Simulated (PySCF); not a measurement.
**SiHF (SMILES F[SiH]): MP2/STO-6G**

Aim: the vertical ionisation energy of SiHF at MP2/STO-6G, from 2 runs. Input form: a Python script.

The results are computed with PySCF 2.14.0.

9 further runs of the same task are left out: 9 set aside as unsound or not needed.

**1. The molecule**

The species is SiHF (3 atoms), meant as a singlet with charge 0. As SMILES, `F[SiH]`. Geometry: relaxed at PBE0-D4/def2-TZVP.

Bond lengths: F1–Si2 1.612 Å, Si2–H3 1.541 Å. Angles: F1–Si2–H3 96.3°.

**2. The energy at MP2/STO-6G**

File geometry.xyz:

```xyz
3

F     -1.090200     0.024400    -0.602300
Si     0.186800     0.629400     0.173800
H      0.892400    -0.718600     0.415300
```

File run.py:

```python
from pyscf import gto, mp

mol = gto.M(
    atom='geometry.xyz',
    verbose=3,
    basis='sto-6g',
    charge=0,
    spin=0,
    max_memory=1860,
)

mf = mol.RHF()
mf.conv_tol = 1e-10
mf.kernel()
if not mf.converged:
    mf = mf.newton().run(mf.mo_coeff, mf.mo_occ)

pt = mp.MP2(mf, frozen=6).run()
e_final = pt.e_tot
print('E = %.10f Eh' % e_final)
```

Started as:

```sh
$ OMP_NUM_THREADS=1 python run.py
```

What it wrote:

```text
converged SCF energy = -387.380344892876
E(RMP2) = -387.432472269605  E_corr = -0.0521273767283277
E(SCS-RMP2) = -387.436513036202  E_corr = -0.0561681433257781
E = -387.4324722696 Eh
```

Wall time 1.2 s (1 thread of Arm Neoverse N1, shared host); peak memory 0.12 GiB.

**3. The doublet cation**

File calc.py:

```python
from pyscf import gto, mp

mol = gto.M(
    atom=[
    ('F', (-1.090200, 0.024400, -0.602300)),
    ('Si', (0.186800, 0.629400, 0.173800)),
    ('H', (0.892400, -0.718600, 0.415300)),
],
    verbose=4,
    charge=1,
    basis='sto-6g',
    spin=1,
    max_memory=1860,
)

myscf = mol.UHF()
myscf.conv_tol = 1e-10
myscf.kernel()
if not myscf.converged:
    myscf = myscf.newton().run(myscf.mo_coeff, myscf.mo_occ)

pt = mp.MP2(myscf, frozen=6).run()
e_final = pt.e_tot
print('Final energy', e_final)
```

Started as:

```sh
$ OMP_NUM_THREADS=1 python calc.py
```

What it wrote:

```text
PySCF version 2.14.0

[INPUT] num. atoms = 3
[INPUT] num. electrons = 23
[INPUT] charge = 1
[INPUT] spin (= nelec alpha-beta = 2S) = 1
[INPUT] symmetry False subgroup None
[INPUT] Mole.unit = angstrom
[INPUT] Symbol           X                Y                Z      unit          X                Y                Z       unit  Magmom
[INPUT]  1 F     -1.090200000000   0.024400000000  -0.602300000000 AA   -2.060179421001   0.046109317439  -1.138182044826 Bohr   0.0
[INPUT]  2 Si     0.186800000000   0.629400000000   0.173800000000 AA    0.353000840069   1.189393622801   0.328434400449 Bohr   0.0
[INPUT]  3 H      0.892400000000  -0.718600000000   0.415300000000 AA    1.686391593562  -1.357957193112   0.784803259532 Bohr   0.0

nuclear repulsion = 48.1945753717565
number of shells = 9
number of NR pGTOs = 90
number of NR cGTOs = 15
basis = sto-6g
ecp = {}

[... 77 lines left out ...]
converged SCF energy = -387.157956220187  <S^2> = 0.77206817  2S+1 = 2.0219477
[... 1 line left out ...]
******** <class 'pyscf.mp.ump2.UMP2'> ********
nocc = (np.int64(6), np.int64(5)), nmo = (9, 9)
frozen orbitals 6
E(UMP2) = -387.218046104924  E_corr = -0.0600898847369535
E(SCS-UMP2) = -387.219584973231  E_corr = -0.0616287530443223
E_corr(same-spin) = -0.0120912792000253
E_corr(oppo-spin) = -0.0479986055369282
Final energy -387.21804610492364
```

Wall time 1.2 s (1 thread of Arm Neoverse N1, shared host); peak memory 0.12 GiB.

**4. Results**

Level: MP2/STO-6G, 6 core orbitals frozen.

```
                                                                  quantity          value
                                                singlet SiHF: total energy  -387.43247 Eh
                        singlet SiHF: dipole moment (Hartree–Fock density)         0.81 D
                         singlet SiHF: HOMO energy (Hartree–Fock orbitals)       -6.35 eV
                         singlet SiHF: LUMO energy (Hartree–Fock orbitals)        6.29 eV
                       singlet SiHF: HOMO–LUMO gap (Hartree–Fock orbitals)       12.64 eV
                 singlet SiHF: correlation energy (6 core orbitals frozen)      -52.1 mEh
                                              doublet cation: total energy  -387.21805 Eh
doublet cation: HOMO energy (Hartree–Fock orbitals) (highest over α and β)      -17.85 eV
 doublet cation: LUMO energy (Hartree–Fock orbitals) (lowest over α and β)       -5.73 eV
               doublet cation: correlation energy (6 core orbitals frozen)      -60.1 mEh
                         doublet cation: ⟨S²⟩ of the reference determinant          0.772
                        vertical ionisation energy (to the doublet cation)       5.835 eV
```

What this shows: Removing an electron at fixed nuclei costs 5.83 eV (135 kcal/mol). In a minimal basis such a difference can be off by several eV, whatever the method. Mulliken charges (singlet SiHF) of the mean-field density run from -0.35 on F1 to +0.61 on Si2; they depend strongly on the basis. Mulliken charges (doublet cation) of the mean-field density run from -0.19 on F1 to +1.17 on Si2; they depend strongly on the basis.
